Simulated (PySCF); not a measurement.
One of the candidates below gave these computed data.

| technique | computed result |
| --- | --- |
| Valence photoelectron | vertical ionisation energy: 9.05 eV [ΔSCF wB97X-D/def2-SVPD] |
| 1H NMR | chemical shifts (computed TMS as zero) by class: 10.74 (1 H), 8.39 (1 H), 7.67 (1 H), 7.64 (1 H), 7.57 (1 H) ppm [GIAO PBE0/pcSseg-1] |
| NMR, other nuclei | isotropic shieldings of nuclei other than C and H, by class: -150 (1 N), -120 (1 N), 33 (1 N) ppm [GIAO PBE0/pcSseg-1] |
| Dipole | 4.12 D [wB97X-D/def2-SVPD] |
| 13C NMR | chemical shifts (computed TMS as zero) by class: 148.0 (1 C), 135.8 (1 C), 132.7 (1 C), 128.3 (1 C), 127.4 (1 C), 112.4 (1 C) ppm [GIAO PBE0/pcSseg-1] |
| UV, first state | lowest singlet excitation: 5.08 eV (244 nm, f = 0.069) [TDDFT wB97X-D/def2-SVPD] |
| Rotational structure | rotational constants A, B, C: 4.034, 1.683, 1.188 GHz [PBE0-D3(BJ)/def2-SVP] |

Gas-phase values; electronic properties from PySCF, density fitting. Levels stand in brackets. Geometry: PBE0-D3(BJ)/def2-SVP; no solvent, vibrations or thermal averaging. NMR values are class means; diastereotopic atoms form classes of their own.

Question: Which candidate is it?
A. `N#Cc1ccnc(N)c1`
B. `CN(C)c1ccccc1`
C. `c1ccc2[nH]nnc2c1`

Answer: C. It is `c1ccc2[nH]nnc2c1`. Numbering: `[cH:1]1[cH:2][cH:3][c:4]2[nH:5][n:6][n:7][c:8]2[cH:9]1`. Its formula, C6H5N3, gives 6 degrees of unsaturation: 2 rings and 4 π bonds in the structure found (Kekulé form). 6 carbons fall into 6 classes; from least to most shielded: ring-fusion aromatic carbon [C8] (148.0 ppm), ring-fusion aromatic carbon [C4] (135.8 ppm), aromatic CH carbon [C2] (132.7 ppm), aromatic CH carbon [C1] (128.3 ppm), aromatic CH carbon [C9] (127.4 ppm), aromatic CH carbon [C3] (112.4 ppm). Hydrogen classes from least to most shielded: 1 H on a pyrrole-type nitrogen, N5 (10.74 ppm), 1 H on an aromatic CH carbon, C9 (8.39 ppm), 1 H on an aromatic CH carbon, C3 (7.67 ppm), 1 H on an aromatic CH carbon, C2 (7.64 ppm), 1 H on an aromatic CH carbon, C1 (7.57 ppm). The other shieldings belong to: -150 ppm, pyridine-type nitrogen [N6]; -120 ppm, pyridine-type nitrogen [N7]; 33 ppm, pyrrole-type nitrogen [N5]. The first electron is taken from the HOMO, whose largest Löwdin shares are 0.19 on each of 2 atoms of one kind (aromatic CH carbon), 0.15 on an aromatic CH carbon and 0.13 on the pyrrole-type nitrogen. The optimised geometry has point group Cs and is an asymmetric top.

The others, at the same levels:
- `N#Cc1ccnc(N)c1` fails: its computed 13C shifts are 160.8 (1 C), 156.0 (1 C), 127.2 (1 C), 123.4 (1 C), 119.3 (1 C), 111.6 (1 C) ppm, 1H shifts are 8.30 (1 H), 6.66 (1 H), 6.35 (1 H), 4.15 (2 H) ppm and rotational constant A is 3.647 GHz (against 4.034 GHz).
- `CN(C)c1ccccc1` fails: it has 11 hydrogens where the 1H data count 5; its computed 13C shifts are 151.5 (1 C), 134.7 (2 C), 120.5 (1 C), 114.2 (2 C), 40.7 (2 C) ppm, 1H shifts are 7.32 (2 H), 6.80 (1 H), 6.48 (2 H), 2.90 (6 H) ppm and lowest singlet excitation is 4.73 eV (262 nm, f = 0.047) (against 5.08 eV).

Each candidate is one conformer, not necessarily the lowest. The conformers computed, where there is a choice (atom-mapped SMILES and torsion angles):
- `[N:1]#[C:2][c:3]1[cH:4][cH:5][n:6][c:7]([NH2:8])[cH:9]1`: H–N8–C7–N6 -166°, H–N8–C7–N6 -10°
- `[CH3:1][N:2]([CH3:3])[c:4]1[cH:5][cH:6][cH:7][cH:8][cH:9]1`: C1–N2–C4–C5 8°

Wall time of the runs: PBE0/pcSseg-1 NMR shielding (3 runs, 14 to 20 atoms), 22 to 32 s each; PBE0-D3(BJ)/def2-SVP geometry optimisation (2 runs, 14 atoms), 39 to 54 s each; TDDFT wB97X-D/def2-SVPD (2 runs, 14 to 20 atoms), 2.7 to 3.4 min each. They ran on one thread (processor not recorded). This isn't a like-for-like benchmark.
